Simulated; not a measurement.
This session for a ladder of basis sets of BH₄N₂, SMILES N[B]N with the program through its Python package holds a mistake.

Typed at the interpreter:
```pycon
>>> from dataclasses import dataclass
>>> import dft as az
>>> @dataclass(frozen=True)
... class RunConfig:
...     method: str = "MP2"
...
>>> cfg = RunConfig()
>>> geometry_ang = [
...     ("N", (-0.7188, 0.0269, -0.9342)),
...     ("B", (-0.3688, -0.6704, 0.3201)),
...     ("N", (0.9341, -0.3702, 0.9803)),
...     ("H", (-1.6476, -0.2555, -1.2053)),
...     ("H", (-0.8576, 1.0744, -0.7125)),
...     ("H", (0.979, 0.6641, 1.2181)),
...     ("H", (4.57363, -1.40027, 0.7691)),
... ]
>>> mol = az.Crystal.molecule()
>>> for symbol, xyz in geometry_ang:
...     mol = mol.atom(symbol, xyz)
...
>>> model = (
...     mol.calculation()
...     .correlation(cfg.method)
...     .spin("collinear", total=1)
... )
>>> energies = {}
>>> for basis in ["cc-pVDZ", "cc-pVTZ"]:
...     data = model.basis(gaussian=basis).run(threads=1, backend="cpu").report
...     size = data["n_frozen"] + data["n_occupied"][0] + data["n_virtual"][0]
...     energies[basis] = (data["reference_energy_ev"] / 27.211386246, data["free_energy_ev"] / 27.211386246)
...     print(f"{basis:14s} {size:4d} orbitals  reference {energies[basis][0]:14.6f} Ha  total {energies[basis][1]:14.6f} Ha")
...
cc-pVDZ          62 orbitals  reference    -135.786079 Ha  total    -136.157312 Ha
cc-pVTZ         146 orbitals  reference    -135.825127 Ha  total    -136.289997 Ha
>>> small, large = (energies[b][1] - energies[b][0] for b in ("cc-pVDZ", "cc-pVTZ"))
>>> limit = (3 ** 3 * large - 2 ** 3 * small) / (3 ** 3 - 2 ** 3)
>>> print(f"correlation energy: {small:.6f} and {large:.6f} Ha, extrapolated {limit:.6f} Ha")
correlation energy: -0.371232 and -0.464871 Ha, extrapolated -0.504297 Ha
>>> print(f"share caught by the larger set: {100 * large / limit:.1f} %")
share caught by the larger set: 92.2 %
```

The session ran to its end, but the result can't be trusted. Why?

The fault: one atom is pulled far from the rest. The change:

```diff
--- before
+++ after
@@
     ("H", (0.979, 0.6641, 1.2181)),
-    ("H", (4.57363, -1.40027, 0.7691)),
+    ("H", (1.741, -0.5374, 0.2878)),
 ]
```

At the Python prompt:
```pycon
[earlier lines as before]
>>> geometry_ang = [
...     ("N", (-0.7188, 0.0269, -0.9342)),
...     ("B", (-0.3688, -0.6704, 0.3201)),
...     ("N", (0.9341, -0.3702, 0.9803)),
...     ("H", (-1.6476, -0.2555, -1.2053)),
...     ("H", (-0.8576, 1.0744, -0.7125)),
...     ("H", (0.979, 0.6641, 1.2181)),
...     ("H", (1.741, -0.5374, 0.2878)),
... ]
>>> mol = az.Crystal.molecule()
>>> for symbol, xyz in geometry_ang:
...     mol = mol.atom(symbol, xyz)
...
>>> model = (
...     mol.calculation()
...     .correlation(cfg.method)
...     .spin("collinear", total=1)
... )
>>> energies = {}
>>> for basis in ["cc-pVDZ", "cc-pVTZ"]:
...     data = model.basis(gaussian=basis).run(threads=1, backend="cpu").report
...     size = data["n_frozen"] + data["n_occupied"][0] + data["n_virtual"][0]
...     energies[basis] = (data["reference_energy_ev"] / 27.211386246, data["free_energy_ev"] / 27.211386246)
...     print(f"{basis:14s} {size:4d} orbitals  reference {energies[basis][0]:14.6f} Ha  total {energies[basis][1]:14.6f} Ha")
...
cc-pVDZ          62 orbitals  reference    -135.893067 Ha  total    -136.303717 Ha
cc-pVTZ         146 orbitals  reference    -135.934276 Ha  total    -136.445556 Ha
>>> small, large = (energies[b][1] - energies[b][0] for b in ("cc-pVDZ", "cc-pVTZ"))
>>> limit = (3 ** 3 * large - 2 ** 3 * small) / (3 ** 3 - 2 ** 3)
>>> print(f"correlation energy: {small:.6f} and {large:.6f} Ha, extrapolated {limit:.6f} Ha")
correlation energy: -0.410651 and -0.511279 Ha, extrapolated -0.553649 Ha
>>> print(f"share caught by the larger set: {100 * large / limit:.1f} %")
share caught by the larger set: 92.3 %
```

What to keep in mind:
- The drop along the ladder measures the basis error, and is no property of the molecule.
- The geometry is a force-field or estimated start, not a minimum of this method, and the last set is no limit. Much of the fall in a total is atomic energy, which cancels in bond and reaction energies.
- Inner cores stay frozen, so this is valence correlation.
- An extrapolation from small basis sets is rough.
- Timing: 3.2 s on 1 thread of Arm Neoverse V2, on a shared host, peak memory 0.29 GiB.
